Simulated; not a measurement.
Chalcopyrite AgAlSe2 was calculated with r²SCAN-D4 (PAW).

Input file:

Input:
```yaml
crystal:
  lattice:
    - [-2.9705083543, 2.9705083543, 5.3999618344]
    - [2.9705083543, -2.9705083543, 5.3999618344]
    - [2.9705083543, 2.9705083543, -5.3999618344]
  atoms:
    - { symbol: Al, position: [0.5, 0.5, 0.0] }
    - { symbol: Al, position: [0.25, 0.75, 0.5] }
    - { symbol: Ag, position: [0.0, 0.0, 0.0] }
    - { symbol: Ag, position: [0.75, 0.25, 0.5] }
    - { symbol: Se, position: [0.875, 0.8381319615, 0.4631319615] }
    - { symbol: Se, position: [0.1618680385, 0.625, 0.0368680385] }
    - { symbol: Se, position: [0.375, 0.4118680385, 0.5368680385] }
    - { symbol: Se, position: [0.5881319615, 0.125, 0.9631319615] }
basis:
  ecutwfc: 560
  ecutrho_ratio: 4
  xc_grid: 3
kpoints:
  mp_grid: { grid: [8, 8, 8] }
hamiltonian:
  xc: r2scan
  dispersion: d4
  pseudopotentials: { kind: paw }
scf:
  occupations: { method: fermi_dirac, width: 0.01 }
output:
  forces: true
  stress: true
  eigenvalues: true
relax:
  f_tol: 0.004
  escape_saddle: false
  max_steps: 80
  cell: { stress_tol: 0.02, fix: [volume] }
```

From the output:

```
Relaxation: its limit of steps is 80 (relax.max_steps)
Crystal: 8 atoms, lattice volume = 190.595 Å³
Basis set: ecut = 560 eV, 5721 PW (Γ), exchange–correlation on 162×162×162 points (27 copies of the dense FFT grid, shifted against one another)
Bands: 65, of which v1, the nominal top of the filled ones, is band 54 counted from 1 (53 counted from 0)
Symmetry: 8 space group operations
Space group: I-42d (ITA 122), of the structure as read, at distance tolerance 5.8e-5 Å
k-points: 59 of 512 (time reversal used)
Functional: x = r2scan, c = r2scan; τ floored in thin density (d = 2e-4 eV/Å³)
SCF iter   1: F=—  HF=-38208.073617 eV  |F-HF|=—  |Δ(HF+E_count)|=         —  Δρ=6.33e-3  dr2=1.05e-1  dr2_τ=3.82e-2
SCF iter   2: F=—  HF=-38208.133799 eV  |F-HF|=—  |Δ(HF+E_count)|=   6.02e-2  Δρ=3.23e-3  dr2=2.09e-2  dr2_τ=1.52e-3
  ...
SCF 1 converged in 7 iterations: F = -38208.131752 eV  dr2 = 5.04e-8
Crystal: 8 atoms, lattice volume = 190.595 Å³
Initial density: handed on by an earlier stage of this run
SCF 2 converged in 5 iterations: F = -38208.132463 eV  dr2 = 4.52e-8
Crystal: 8 atoms, lattice volume = 190.595 Å³
Basis set: ecut = 560 eV, 5705 PW (Γ), exchange–correlation on 162×162×162 points (27 copies of the dense FFT grid, shifted against one another)
SCF 3 converged in 6 iterations: F = -38208.132482 eV  dr2 = 4.00e-10
Crystal: 8 atoms, lattice volume = 190.595 Å³
SCF iter   3: F=—  HF=-38208.132483 eV  |F-HF|=—  |Δ(HF+E_count)|=  4.15e-10  Δρ=2.91e-7  dr2=5.63e-11  dr2_τ=1.40e-11
SCF iter   4: F=-38208.132483 eV  HF=-38208.132483 eV  |F-HF|=7.28e-12  |Δ(HF+E_count)|=  6.55e-11  Δρ=4.52e-8  dr2=3.29e-12  dr2_τ=4.27e-13
SCF 4 converged in 4 iterations: F = -38208.132483 eV  dr2 = 3.29e-12
SCF converged after 4 iterations
Free energy (F): -38208.132483 eV
Internal energy: -38208.132483 eV  (E = F + TS)
E sigma→0 (E₀):  -38208.132483 eV
Fermi energy:    8.216893 eV
--- Forces (eV/Å), atoms counted from 1 ---
  atom   1  Al     0.00000000    -0.00000000     0.00000000
  atom   2  Al     0.00000000     0.00000000     0.00000000
  atom   3  Ag     0.00000000     0.00000000     0.00000000
  atom   4  Ag     0.00000000    -0.00000000     0.00000000
  atom   5  Se    -0.00140208    -0.00000000     0.00000000
  atom   6  Se    -0.00000000     0.00140208     0.00000000
  atom   7  Se     0.00140208     0.00000000     0.00000000
  atom   8  Se    -0.00000000    -0.00140208     0.00000000
--- Stress (GPa, compression-positive) ---
        1.298913       0.000000       0.000000
       -0.000000       1.298913      -0.000000
        0.000000      -0.000000       1.281020
  P = ⅓ Tr σ = 1.2929 GPa (12.929 kbar)
```

The cell is one volume of an energy–volume scan, off the minimum.

The PAW data were made under PBE.
